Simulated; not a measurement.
Polycrystal shear modulus (GPa) of 34 elemental solids other than molecular ones, computed with PBE (PAW) and with r²SCAN (PAW). The set holds measured phases with no doubt noted on the run or the magnetic state but for the caveats below. 7 more of the class have both values but aren't in it, for one of these reasons: built or high-temperature cells, doubts on the run or the magnetic state, unlike cells, values of zero, layered or molecular crystals. Solids without a value at one level (not run, failed, or a magnetic order lost), or held back for tests, aren't counted.

Every twentieth of the way through the set, in order of the shift (worked out from unrounded values):

| solid | PBE | r²SCAN | shift (%) |
|---|---|---|---|
| double-hcp La | 17.0 | 13.8 | -18.9 |
| hcp Tl | 4.74 | 4.10 | -13.5 |
| body-centred tetragonal In | 5.00 | 4.34 | -13.1 |
| hcp Y | 26.5 | 24.7 | -6.5 |
| fcc Pd | 41.6 | 39.5 | -4.9 |
| fcc Pt | 53.6 | 52.0 | -2.8 |
| hcp Tc | 143 | 146 | +2.3 |
| bcc K | 1.18 | 1.23 | +3.5 |
| fcc Au | 21.5 | 22.7 | +5.4 |
| bcc Rb | 0.88 | 0.93 | +5.9 |
| diamond | 518 | 549 | +5.9 |
| hcp Ru | 197 | 210 | +6.7 |
| fcc Rh | 154 | 164 | +6.7 |
| bcc Ba | 5.76 | 6.15 | +6.8 |
| bcc Cs | 0.62 | 0.67 | +7.8 |
| hcp Ti | 47.4 | 51.9 | +9.4 |
| diamond-structure Si | 62.3 | 68.6 | +10.0 |
| fcc Cu | 52.4 | 59.2 | +12.9 |
| hcp Zr | 34.4 | 40.9 | +18.7 |
| hcp Zn | 41.8 | 52.7 | +26 |
| hcp Cd | 13.6 | 24.7 | +81 |

The shift from PBE to r²SCAN has a median of +6.2 %, and eight in ten lie between -11.9 % and +18.7 %; r²SCAN is the larger in 24 of 34. Each level is at its own cell, so the shift holds the change of volume too.

The program's runs of these crystals have no spin polarisation. A magnetic state wasn't tried for fcc Pd, hcp Sc, fcc Pt, hcp Ti, hcp Y, fcc Rh with meta-GGA or hybrid levels, which favour moments.

Spin–orbit coupling is left out, also for the solids with elements from indium on (body-centred tetragonal In, fcc Pt, hcp Os, bcc Ba, double-hcp La, hcp Tl, fcc Ir, hcp Re, bcc Cs, fcc Pb and 1 more); its size isn't shown.

Each level is taken at its own relaxed cell. The program's density-functional and Hartree–Fock values are scalar-relativistic unless marked +SOC, with PAW data made under PBE.

The program is an electronic-structure code.
